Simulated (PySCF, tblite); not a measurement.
# C₄H₁₀: bond homolysis, part 2 of 3

tblite 0.8.0 and PySCF 2.14.0. Atoms count from 0.

### 12 Optimising the geometry with GFN2-xTB

This step treats C₂H₅ radical, labelled `[CH2]C` (the label fixes atoms and charge, not where charge and spin sit).

The job: settings as JSON, then the geometry in Å.

```
{"job": {"kind": "relax", "xc": "GFN2-xTB", "basis": "xTB"}, "charge": 0, "multiplicity": 2}
C      1.889100    -0.521100     0.353500
C      0.429300    -0.054900     0.591300
H      2.340200     0.066800    -0.434100
H      2.475300    -0.383500     1.234600
H      1.893000    -1.565500     0.074100
H      0.428200     0.982800     0.914200
H      0.016800    -0.642800     1.422800
```

Log:

```text
step      E/eV     max force
  0    -182.86228    3.136
  1    -183.03673    1.835
  2    -183.12452    0.945
  3    -183.17209    0.814
  4    -183.20728    0.532
  5    -183.21977    0.604
  6    -183.23467    0.547
  7    -183.25214    0.364
  8    -183.26491    0.291
  9    -183.27194    0.212
 10    -183.27490    0.133
 11    -183.27644    0.112
 12    -183.27745    0.082
 13    -183.27785    0.038
 14    -183.27794    0.025
 15    -183.27796    0.010
 16    -183.27797    0.010
```

Along the way:

| step | energy from step 0 (eV) | largest force (eV/Å) |
| --- | --- | --- |
| 0 | 0.0000 | 3.1362 |
| 1 | -0.1745 | 1.8345 |
| 2 | -0.2622 | 0.9452 |
| 3 | -0.3098 | 0.8142 |
| 4 | -0.3450 | 0.5316 |
| 5 | -0.3575 | 0.6042 |
| 6 | -0.3724 | 0.5474 |
| 7 | -0.3899 | 0.3638 |
| 8 | -0.4026 | 0.2915 |
| 9 | -0.4097 | 0.2123 |
| 10 | -0.4126 | 0.1329 |
| 11 | -0.4142 | 0.1117 |
| 12 | -0.4152 | 0.0818 |
| 13 | -0.4156 | 0.0384 |
| 14 | -0.4157 | 0.0247 |
| 15 | -0.4157 | 0.0105 |
| 16 | -0.4157 | 0.0099 |

Distances of close pairs at the start and the end, largest changes first:

| bond | before (Å) | after (Å) | change (Å) |
| --- | --- | --- | --- |
| C0–C1 | 1.551 | 1.471 | -0.080 |
| C0–H3 | 1.067 | 1.100 | +0.033 |
| C1–H6 | 1.099 | 1.072 | -0.027 |
| C1–H5 | 1.087 | 1.072 | -0.015 |
| C0–H4 | 1.081 | 1.090 | +0.009 |
| C0–H2 | 1.081 | 1.090 | +0.009 |

The end geometry stands in the next job.

### 13 Harmonic vibrations with GFN2-xTB

The job: settings as JSON, then the geometry in Å.

```
{"job": {"kind": "ir", "xc": "GFN2-xTB", "basis": "xTB"}, "charge": 0, "multiplicity": 2}
C      1.896720    -0.509360     0.388728
C      0.578256    -0.026860     0.827082
H      2.282935     0.091043    -0.434988
H      2.635496    -0.445668     1.200997
H      1.854826    -1.555230     0.084543
H      0.335202     1.016085     0.777217
H     -0.111483    -0.688256     1.312880
```

Log:

```text
mode    cm-1     km/mol
  1      70.5      0.84
  2     450.4     50.71
  3     829.1      5.24
  4     980.9      2.43
  5    1141.4      5.40
  6    1161.2      5.55
  7    1381.6      0.86
  8    1412.2      8.56
  9    1469.8      3.65
 10    1472.1      4.83
 11    2850.0     28.15
 12    2995.1     20.72
 13    3002.4     35.93
 14    3139.3     24.93
 15    3178.9     44.70
ZPE 152.733  H(298)-E 165.887  G(298)-E 89.258 kJ/mol  S 257.02 J/(mol K)
```

Which atoms move in the most intense modes:

| cm⁻¹ | km/mol | atoms |
| --- | --- | --- |
| 450 | 50.7 | H5 39 %, H6 38 %, C1 20 % |
| 1161 | 5.5 | C0 20 %, H2 19 %, H4 19 %, C1 15 % |
| 1412 | 8.6 | H5 27 %, H6 27 %, H3 11 % |
| 2850 | 28.1 | H3 92 % |
| 2995 | 20.7 | H2 50 %, H4 45 % |
| 3002 | 35.9 | H4 48 %, H2 43 % |
| 3139 | 24.9 | H5 48 %, H6 48 % |
| 3179 | 44.7 | H6 45 %, H5 44 %, C1 10 % |

### 14 Single point (C2H5 radical): B3LYP-D3(BJ)/def2-TZVP

Geometry: GFN2-xTB.

Settings changed since step 13:

```diff
@@ -1,2 +1,2 @@
-{"job": {"kind": "ir", "xc": "GFN2-xTB", "basis": "xTB"}, "charge": 0, "multiplicity": 2}
+{"job": {"kind": "sp", "xc": "B3LYP", "basis": "def2-TZVP", "d3": "d3bj", "grid": 2}, "charge": 0, "multiplicity": 2}
 C      1.896720    -0.509360     0.388728
```

Log:

```text
coarse grid: 5272 points
cycle   1  E = -79.1730518618  dE = -5.115e-02  |g| = 2.203e-01  |ddm| = 1.206e+00
cycle   2  E = -79.1662027367  dE =  6.849e-03  |g| = 2.535e-01  |ddm| = 3.219e-01
cycle   3  E = -79.2002243199  dE = -3.402e-02  |g| = 1.279e-02  |ddm| = 1.850e-01
cycle   4  E = -79.2003529934  dE = -1.287e-04  |g| = 3.810e-03  |ddm| = 1.600e-02
cycle   5  E = -79.2003646144  dE = -1.162e-05  |g| = 1.186e-03  |ddm| = 4.523e-03
cycle   6  E = -79.2003658114  dE = -1.197e-06  |g| = 7.751e-04  |ddm| = 1.971e-03
final grid: 49280 points
cycle   7  E = -79.1969352758  dE = -2.218e-05  |g| = 3.264e-03  |ddm| = 1.602e-02
cycle   8  E = -79.1969332801  dE =  1.996e-06  |g| = 3.790e-03  |ddm| = 4.949e-03
cycle   9  E = -79.1969406701  dE = -7.390e-06  |g| = 1.154e-04  |ddm| = 2.587e-03
cycle  10  E = -79.1969406768  dE = -6.702e-09  |g| = 5.289e-05  |ddm| = 1.153e-04
converged SCF energy = -79.1969406768
```

Run time: 1.8 s. Hardware: 1 thread of Arm Neoverse V1, shared host.

### 15 Optimising the geometry with GFN2-xTB

This step treats C3H7 radical, labelled `[CH2]CC` (the label fixes atoms and charge, not where charge and spin sit).

The job: settings as JSON, then the geometry in Å.

```
{"job": {"kind": "relax", "xc": "GFN2-xTB", "basis": "xTB"}, "charge": 0, "multiplicity": 2}
C      0.456300    -0.069600     0.609100
C     -0.451100    -0.214600    -0.645700
C     -1.854900     0.221200    -0.361100
H      0.436700     0.999100     0.902400
H      0.013200    -0.652500     1.445200
H     -0.451900    -1.273300    -0.939100
H     -0.017300     0.367200    -1.454200
H     -1.884300     1.286000    -0.067900
H     -2.471400     0.100200    -1.259100
H     -2.328400    -0.359900     0.441600
```

Log:

```text
step      E/eV     max force
  0    -268.93082    3.233
  1    -269.13818    1.918
  2    -269.22556    0.776
  3    -269.26056    0.720
  4    -269.29442    0.349
  5    -269.30322    0.272
  6    -269.30993    0.238
  7    -269.31841    0.278
  8    -269.32574    0.213
  9    -269.33235    0.225
 10    -269.33840    0.248
 11    -269.34461    0.266
 12    -269.35030    0.254
 13    -269.35451    0.248
 14    -269.35777    0.234
 15    -269.36138    0.188
 16    -269.36517    0.216
 17    -269.36803    0.167
 18    -269.36954    0.071
 19    -269.37006    0.047
 20    -269.37023    0.030
 21    -269.37030    0.025
 22    -269.37035    0.017
 23    -269.37038    0.015
 24    -269.37039    0.010
 25    -269.37040    0.005
```

Along the way:

| step | energy from step 0 (eV) | largest force (eV/Å) |
| --- | --- | --- |
| 0 | 0.0000 | 3.2325 |
| 1 | -0.2074 | 1.9183 |
| 2 | -0.2947 | 0.7761 |
| 3 | -0.3297 | 0.7197 |
| 4 | -0.3636 | 0.3490 |
| 5 | -0.3724 | 0.2722 |
| 6 | -0.3791 | 0.2379 |
| 7 | -0.3876 | 0.2784 |
| 8 | -0.3949 | 0.2133 |
| 9 | -0.4015 | 0.2247 |
| 10 | -0.4076 | 0.2481 |
| 11 | -0.4138 | 0.2664 |
| 12 | -0.4195 | 0.2539 |
| 13 | -0.4237 | 0.2477 |
| 14 | -0.4270 | 0.2340 |
| 15 | -0.4306 | 0.1876 |
| 16 | -0.4343 | 0.2160 |
| 17 | -0.4372 | 0.1674 |
| 18 | -0.4387 | 0.0708 |
| 19 | -0.4392 | 0.0469 |
| 20 | -0.4394 | 0.0299 |
| 21 | -0.4395 | 0.0245 |
| 22 | -0.4395 | 0.0173 |
| 23 | -0.4396 | 0.0150 |
| 24 | -0.4396 | 0.0098 |
| 25 | -0.4396 | 0.0052 |

Distances of close pairs at the start and the end, largest changes first:

| bond | before (Å) | after (Å) | change (Å) |
| --- | --- | --- | --- |
| C0–C1 | 1.555 | 1.472 | -0.084 |
| C1–C2 | 1.497 | 1.545 | +0.048 |
| C0–H4 | 1.111 | 1.073 | -0.039 |
| C0–H3 | 1.108 | 1.073 | -0.036 |
| C2–H7 | 1.105 | 1.087 | -0.018 |
| C2–H9 | 1.098 | 1.087 | -0.011 |
| C2–H8 | 1.096 | 1.087 | -0.009 |
| C1–H6 | 1.086 | 1.093 | +0.007 |

The final coordinates are the input of the step that follows.

### 16 Infrared spectrum with GFN2-xTB

The job: settings as JSON, then the geometry in Å.

```
{"job": {"kind": "ir", "xc": "GFN2-xTB", "basis": "xTB"}, "charge": 0, "multiplicity": 2}
C      0.288016     0.000023     0.674722
C     -0.473267    -0.195865    -0.569449
C     -1.949089     0.234344    -0.414743
H      0.720780     0.954248     0.904517
H      0.276934    -0.749192     1.442315
H     -0.460379    -1.250414    -0.857917
H     -0.034959     0.394070    -1.378987
H     -2.007889     1.285987    -0.145565
H     -2.482965     0.080198    -1.349499
H     -2.430386    -0.349626     0.365767
```

Log:

```text
mode    cm-1     km/mol
  1      18.2      0.18
  2     228.4      0.00
  3     333.0      7.20
  4     520.0     40.43
  5     786.4      7.03
  6     900.3      1.18
  7     948.8      4.74
  8    1024.0      5.83
  9    1146.6      0.19
 10    1166.7      0.06
 11    1258.3      0.64
 12    1292.5      0.10
 13    1389.7      0.92
 14    1404.7      1.85
 15    1479.8      0.72
 16    1493.8      2.79
 17    1501.5      1.90
 18    2952.3     41.10
 19    2952.9     32.26
 20    3028.5     39.04
 21    3038.7     44.51
 22    3041.7     26.03
 23    3131.9     26.08
 24    3171.9     44.73
ZPE 228.549  H(298)-E 244.559  G(298)-E 157.028 kJ/mol  S 293.58 J/(mol K)
```

The strongest bands and the atoms that carry them (share of the mass-weighted mode):

| cm⁻¹ | km/mol | atoms |
| --- | --- | --- |
| 520 | 40.4 | C0 37 %, H4 26 %, H3 26 % |
| 2952 | 41.1 | H6 63 %, H5 28 % |
| 2953 | 32.3 | H5 65 %, H6 30 % |
| 3028 | 39.0 | H8 93 % |
| 3039 | 44.5 | H9 48 %, H7 42 % |
| 3042 | 26.0 | H7 50 %, H9 45 % |
| 3132 | 26.1 | H4 48 %, H3 48 % |
| 3172 | 44.7 | H3 45 %, H4 45 %, C0 10 % |

### 17 Single point (CH3 radical): B3LYP-D3(BJ)/def2-TZVP

Geometry: GFN2-xTB.

The job: settings as JSON, then the geometry in Å.

```
{"job": {"kind": "sp", "xc": "B3LYP", "basis": "def2-TZVP", "d3": "d3bj", "grid": 2}, "charge": 0, "multiplicity": 2}
C      2.148478    -0.598036     0.298114
H      2.231181     0.147114    -0.461545
H      2.417996    -0.365818     1.304479
H      1.792425    -1.574100     0.052695
```

Log:

```text
coarse grid: 2952 points
cycle   1  E = -39.8509529775  dE = -1.580e-01  |g| = 1.381e-01  |ddm| = 8.312e-01
cycle   2  E = -39.8521033428  dE = -1.150e-03  |g| = 1.324e-01  |ddm| = 1.661e-01
cycle   3  E = -39.8614393221  dE = -9.336e-03  |g| = 1.041e-02  |ddm| = 9.122e-02
cycle   4  E = -39.8615207565  dE = -8.143e-05  |g| = 1.783e-03  |ddm| = 9.353e-03
cycle   5  E = -39.8615250818  dE = -4.325e-06  |g| = 3.613e-04  |ddm| = 2.798e-03
final grid: 27328 points
cycle   6  E = -39.8599072324  dE = -1.283e-05  |g| = 2.149e-03  |ddm| = 1.006e-02
cycle   7  E = -39.8599070920  dE =  1.404e-07  |g| = 2.212e-03  |ddm| = 2.696e-03
cycle   8  E = -39.8599095647  dE = -2.473e-06  |g| = 5.905e-05  |ddm| = 1.371e-03
cycle   9  E = -39.8599095693  dE = -4.643e-09  |g| = 1.770e-05  |ddm| = 9.492e-05
converged SCF energy = -39.8599095693
```

Run time: 0.52 s. Hardware: 1 thread of Arm Neoverse V1, shared host.

### 18 Single point (C3H7 radical): B3LYP-D3(BJ)/def2-TZVP

Geometry: GFN2-xTB.

The job: settings as JSON, then the geometry in Å.

```
{"job": {"kind": "sp", "xc": "B3LYP", "basis": "def2-TZVP", "d3": "d3bj", "grid": 2}, "charge": 0, "multiplicity": 2}
C      0.288016     0.000023     0.674722
C     -0.473267    -0.195865    -0.569449
C     -1.949089     0.234344    -0.414743
H      0.720780     0.954248     0.904517
H      0.276934    -0.749192     1.442315
H     -0.460379    -1.250414    -0.857917
H     -0.034959     0.394070    -1.378987
H     -2.007889     1.285987    -0.145565
H     -2.482965     0.080198    -1.349499
H     -2.430386    -0.349626     0.365767
```

Log:

```text
coarse grid: 7600 points
cycle   1  E = -118.4964787034  dE =  1.908e-02  |g| = 2.569e-01  |ddm| = 1.477e+00
cycle   2  E = -118.4841478951  dE =  1.233e-02  |g| = 3.043e-01  |ddm| = 4.967e-01
cycle   3  E = -118.5332885173  dE = -4.914e-02  |g| = 2.171e-02  |ddm| = 3.391e-01
cycle   4  E = -118.5335044574  dE = -2.159e-04  |g| = 1.203e-02  |ddm| = 3.544e-02
cycle   5  E = -118.5335765502  dE = -7.209e-05  |g| = 3.585e-03  |ddm| = 9.508e-03
cycle   6  E = -118.5335840592  dE = -7.509e-06  |g| = 1.002e-03  |ddm| = 5.514e-03
final grid: 71232 points
cycle   7  E = -118.5287167957  dE = -3.845e-05  |g| = 3.936e-03  |ddm| = 2.523e-02
cycle   8  E = -118.5287132952  dE =  3.500e-06  |g| = 4.720e-03  |ddm| = 8.208e-03
cycle   9  E = -118.5287247272  dE = -1.143e-05  |g| = 2.236e-04  |ddm| = 4.137e-03
cycle  10  E = -118.5287247480  dE = -2.079e-08  |g| = 1.451e-04  |ddm| = 2.340e-04
cycle  11  E = -118.5287247593  dE = -1.135e-08  |g| = 3.312e-05  |ddm| = 1.731e-04
cycle  12  E = -118.5287247603  dE = -9.220e-10  |g| = 9.721e-06  |ddm| = 4.365e-05
converged SCF energy = -118.5287247603
```

Run time: 5.7 s. Hardware: 1 thread of Arm Neoverse V1, shared host.

### 19 Bond homolysis: B3LYP-D3(BJ)/def2-TZVP

This step combines the energies above: geometries from GFN2-xTB, zero-point and thermal terms from GFN2-xTB.

The job: settings as JSON, then the geometry in Å.

```
{"job": {"kind": "bd", "cap": 8, "level": {"xc": "B3LYP", "basis": "def2-TZVP", "d3": "d3bj"}}, "charge": 0, "multiplicity": 1}
C      1.872850    -0.514970     0.358819
C      0.440072    -0.063519     0.614339
C     -0.440353    -0.223241    -0.622733
C     -1.872395     0.228837    -0.364253
H      2.322752     0.074414    -0.437284
H      2.477822    -0.398163     1.255199
H      1.896189    -1.561667     0.062717
H      0.439174     0.984500     0.922977
H      0.016425    -0.648650     1.433847
H     -0.440944    -1.271570    -0.930280
H     -0.017769     0.361324    -1.443147
H     -1.895792     1.276985    -0.072949
H     -2.480390     0.107049    -1.257839
H     -2.318997    -0.357252     0.436256
```

Output (the driver's rows laid out field by field):

```text
homolysis bond by bond, B3LYP-D3(BJ)/def2-TZVP // GFN2-xTB

row 1
  atoms                   0 4
  elements                C H
  length                  1.0879
  fragments               formula C4H9, charge 0, multiplicity 2, smiles [CH2]CCC, kept yes, pieces 1, point_group C1, largest_spin C 1.005; formula H, charge 0, multiplicity 2, smiles [H], kept yes, pieces 1
  electronic              447.61
  zero_kelvin             405.65
  enthalpy                413.31
  free_energy             372.89

row 2
  atoms                   1 7
  elements                C H
  length                  1.0925
  fragments               formula C4H9, charge 0, multiplicity 2, smiles C[CH]CC, kept yes, pieces 1, point_group C1, largest_spin C 0.938; formula H, charge 0, multiplicity 2, smiles [H], kept yes, pieces 1
  electronic              432.28
  zero_kelvin             390.0
  enthalpy                398.36
  free_energy             355.02

row 3
  atoms                   1 2
  elements                C C
  length                  1.5268
  fragments               formula C2H5, charge 0, multiplicity 2, smiles [CH2]C, kept yes, pieces 1, point_group Cs, largest_spin C 1.005; formula C2H5, charge 0, multiplicity 2, smiles [CH2]C, kept yes, pieces 1, point_group Cs, largest_spin C 1.005
  electronic              369.8
  zero_kelvin             331.57
  enthalpy                340.19
  free_energy             276.46

row 4
  atoms                   0 1
  elements                C C
  length                  1.5238
  fragments               formula CH3, charge 0, multiplicity 2, smiles [CH3], kept yes, pieces 1, point_group D3h, largest_spin C 1.082; formula C3H7, charge 0, multiplicity 2, smiles [CH2]CC, kept yes, pieces 1, point_group Cs, largest_spin C 1.002
  electronic              383.58
  zero_kelvin             345.22
  enthalpy                354.11
  free_energy             298.05
```

Run time: 40 s. Hardware: 1 thread of Arm Neoverse V1, shared host.

Dissociation energies (kJ/mol, gas phase, 298 K for the thermal columns):

| bond | fragments | electronic | enthalpy | free energy |
| --- | --- | --- | --- | --- |
| C0–H4 | [CH2]CCC + [H] | 447.6 | 413.3 | 372.9 |
| C1–H7 | C[CH]CC + [H] | 432.3 | 398.4 | 355.0 |
| C1–C2 | [CH2]C + [CH2]C | 369.8 | 340.2 | 276.5 |
| C0–C1 | [CH3] + [CH2]CC | 383.6 | 354.1 | 298.1 |

### 20 Single point (C4H10): LDA/6-31G

Geometry: GFN2-xTB.

Settings changed since step 19:

```diff
@@ -1,2 +1,2 @@
-{"job": {"kind": "bd", "cap": 8, "level": {"xc": "B3LYP", "basis": "def2-TZVP", "d3": "d3bj"}}, "charge": 0, "multiplicity": 1}
+{"job": {"kind": "sp", "xc": "LDA", "basis": "6-31G", "grid": 4}, "charge": 0, "multiplicity": 1}
 C      1.872850    -0.514970     0.358819
```

Log:

```text
coarse grid: 10544 points
cycle   1  E = -156.8007307406  dE =  5.780e-02  |g| = 6.253e-01  |ddm| = 2.996e+00
cycle   2  E = -156.6608843859  dE =  1.398e-01  |g| = 9.411e-01  |ddm| = 1.740e+00
cycle   3  E = -156.9109315944  dE = -2.500e-01  |g| = 2.712e-02  |ddm| = 1.103e+00
cycle   4  E = -156.9110145752  dE = -8.298e-05  |g| = 2.333e-02  |ddm| = 6.528e-02
cycle   5  E = -156.9111539416  dE = -1.394e-04  |g| = 1.607e-03  |ddm| = 2.113e-02
cycle   6  E = -156.9111548055  dE = -8.639e-07  |g| = 2.576e-04  |ddm| = 3.565e-03
final grid: 271512 points
cycle   7  E = -156.8778949211  dE = -9.101e-06  |g| = 4.546e-03  |ddm| = 1.691e-02
cycle   8  E = -156.8778881114  dE =  6.810e-06  |g| = 6.757e-03  |ddm| = 1.094e-02
cycle   9  E = -156.8779004189  dE = -1.231e-05  |g| = 1.269e-04  |ddm| = 6.779e-03
cycle  10  E = -156.8779004234  dE = -4.483e-09  |g| = 7.467e-05  |ddm| = 3.483e-04
converged SCF energy = -156.8779004234
```

Wall time 4.1 s (1 thread of Arm Neoverse V1, shared host).

### 21 Single point (C₄H₉ radical, [CH2]CCC): LDA/6-31G

Geometry: GFN2-xTB.

The job: settings as JSON, then the geometry in Å.

```
{"job": {"kind": "sp", "xc": "LDA", "basis": "6-31G", "grid": 4}, "charge": 0, "multiplicity": 2}
C      1.776180    -0.630581     0.512176
C      0.411018    -0.103884     0.668419
C     -0.443475    -0.270293    -0.590952
C     -1.862808     0.242180    -0.382595
H      2.576195    -0.269172     1.127588
H      1.971426    -1.444212    -0.158396
H      0.448920     0.952677     0.955561
H     -0.103198    -0.622524     1.496363
H     -0.472312    -1.326308    -0.868082
H      0.023874     0.277064    -1.412283
H     -1.852175     1.292313    -0.097588
H     -2.443490     0.142697    -1.296762
H     -2.363040    -0.319323     0.404048
```

Log:

```text
coarse grid: 9928 points
cycle   1  E = -156.1539105150  dE =  1.064e-01  |g| = 3.980e-01  |ddm| = 2.126e+00
cycle   2  E = -156.0509315702  dE =  1.030e-01  |g| = 5.853e-01  |ddm| = 1.109e+00
cycle   3  E = -156.2451049414  dE = -1.942e-01  |g| = 2.606e-02  |ddm| = 6.899e-01
cycle   4  E = -156.2453372824  dE = -2.323e-04  |g| = 1.800e-02  |ddm| = 5.595e-02
cycle   5  E = -156.2455133598  dE = -1.761e-04  |g| = 1.429e-03  |ddm| = 1.808e-02
cycle   6  E = -156.2455148693  dE = -1.509e-06  |g| = 6.263e-04  |ddm| = 3.508e-03
final grid: 255808 points
cycle   7  E = -156.2121941074  dE = -8.573e-06  |g| = 3.320e-03  |ddm| = 1.222e-02
cycle   8  E = -156.2121873372  dE =  6.770e-06  |g| = 4.848e-03  |ddm| = 8.019e-03
cycle   9  E = -156.2122000112  dE = -1.267e-05  |g| = 1.768e-04  |ddm| = 4.879e-03
cycle  10  E = -156.2122000261  dE = -1.493e-08  |g| = 6.565e-05  |ddm| = 2.550e-04
cycle  11  E = -156.2122000286  dE = -2.466e-09  |g| = 6.871e-06  |ddm| = 8.481e-05
converged SCF energy = -156.2122000286
```

It took 4.9 s on 1 thread of Arm Neoverse V1, shared host.

### 22 Single point (H radical): LDA/6-31G

Geometry: atom.

The job: settings as JSON, then the geometry in Å.

```
{"job": {"kind": "sp", "xc": "LDA", "basis": "6-31G", "grid": 4}, "charge": 0, "multiplicity": 2}
H      0.000000     0.000000     0.000000
```

Log:

```text
coarse grid: 624 points
cycle   1  E = -0.4746469403  dE = -4.794e-02  |g| = 3.888e-02  |ddm| = 4.989e-01
cycle   2  E = -0.4761588861  dE = -1.512e-03  |g| = 2.152e-03  |ddm| = 8.128e-02
cycle   3  E = -0.4761635010  dE = -4.615e-06  |g| = 1.058e-05  |ddm| = 4.210e-03
final grid: 15712 points
cycle   4  E = -0.4761266693  dE = -2.869e-11  |g| = 3.255e-07  |ddm| = 1.110e-05
converged SCF energy = -0.4761266693
```

Wall time 0.05 s (1 thread of Arm Neoverse V1, shared host).

### 23 Single point (C4H9 radical, C[CH]CC): LDA/6-31G

Geometry: GFN2-xTB.

The job: settings as JSON, then the geometry in Å.

```
{"job": {"kind": "sp", "xc": "LDA", "basis": "6-31G", "grid": 4}, "charge": 0, "multiplicity": 2}
C      1.880114    -0.526027     0.365204
C      0.421508    -0.337250     0.516873
C     -0.468989    -0.301160    -0.665669
C     -1.861186     0.232575    -0.341582
H      2.273011     0.097328    -0.440670
H      2.406792    -0.286924     1.286458
H      2.127301    -1.564422     0.104974
H     -0.019643    -0.397819     1.496036
H     -0.572904    -1.312707    -1.093741
H     -0.010814     0.309815    -1.452609
H     -1.796732     1.242249     0.057851
H     -2.481280     0.253924    -1.235175
H     -2.346483    -0.399032     0.399286
```

Log:

```text
coarse grid: 9928 points
cycle   1  E = -156.1565495136  dE =  1.196e-01  |g| = 4.126e-01  |ddm| = 2.150e+00
cycle   2  E = -156.0452600942  dE =  1.113e-01  |g| = 6.042e-01  |ddm| = 1.164e+00
cycle   3  E = -156.2541859516  dE = -2.089e-01  |g| = 1.500e-02  |ddm| = 7.416e-01
cycle   4  E = -156.2542301885  dE = -4.424e-05  |g| = 1.456e-02  |ddm| = 4.211e-02
cycle   5  E = -156.2543424766  dE = -1.123e-04  |g| = 1.534e-03  |ddm| = 1.563e-02
cycle   6  E = -156.2543441253  dE = -1.649e-06  |g| = 4.090e-04  |ddm| = 3.213e-03
final grid: 255808 points
cycle   7  E = -156.2203632521  dE = -6.323e-06  |g| = 3.196e-03  |ddm| = 1.095e-02
cycle   8  E = -156.2203569334  dE =  6.319e-06  |g| = 4.660e-03  |ddm| = 8.007e-03
cycle   9  E = -156.2203687867  dE = -1.185e-05  |g| = 8.818e-05  |ddm| = 4.854e-03
cycle  10  E = -156.2203687924  dE = -5.720e-09  |g| = 2.922e-05  |ddm| = 2.586e-04
converged SCF energy = -156.2203687924
```

Wall time 4.1 s (1 thread of Arm Neoverse V1, shared host).

### 24 Single point (C2H5 radical): LDA/6-31G

Geometry: GFN2-xTB.

The job: settings as JSON, then the geometry in Å.

```
{"job": {"kind": "sp", "xc": "LDA", "basis": "6-31G", "grid": 4}, "charge": 0, "multiplicity": 2}
C      1.896720    -0.509360     0.388728
C      0.578256    -0.026860     0.827082
H      2.282935     0.091043    -0.434988
H      2.635496    -0.445668     1.200997
H      1.854826    -1.555230     0.084543
H      0.335202     1.016085     0.777217
H     -0.111483    -0.688256     1.312880
```

Log:

```text
coarse grid: 5272 points
cycle   1  E = -78.3181199720  dE = -3.325e-02  |g| = 2.942e-01  |ddm| = 1.528e+00
cycle   2  E = -78.2693431236  dE =  4.878e-02  |g| = 4.167e-01  |ddm| = 7.189e-01
cycle   3  E = -78.3679829997  dE = -9.864e-02  |g| = 8.257e-03  |ddm| = 4.325e-01
cycle   4  E = -78.3680021889  dE = -1.919e-05  |g| = 7.895e-03  |ddm| = 2.002e-02
cycle   5  E = -78.3680352195  dE = -3.303e-05  |g| = 1.335e-03  |ddm| = 8.027e-03
cycle   6  E = -78.3680364704  dE = -1.251e-06  |g| = 1.602e-04  |ddm| = 2.018e-03
final grid: 135760 points
cycle   7  E = -78.3508816819  dE = -1.988e-06  |g| = 2.567e-03  |ddm| = 5.697e-03
cycle   8  E = -78.3508779987  dE =  3.683e-06  |g| = 3.645e-03  |ddm| = 5.895e-03
cycle   9  E = -78.3508852613  dE = -7.263e-06  |g| = 1.044e-04  |ddm| = 3.502e-03
cycle  10  E = -78.3508852665  dE = -5.246e-09  |g| = 3.939e-05  |ddm| = 1.215e-04
converged SCF energy = -78.3508852665
```

Wall time 1.2 s (1 thread of Arm Neoverse V1, shared host).

(Part 2 of 3 ends here.)
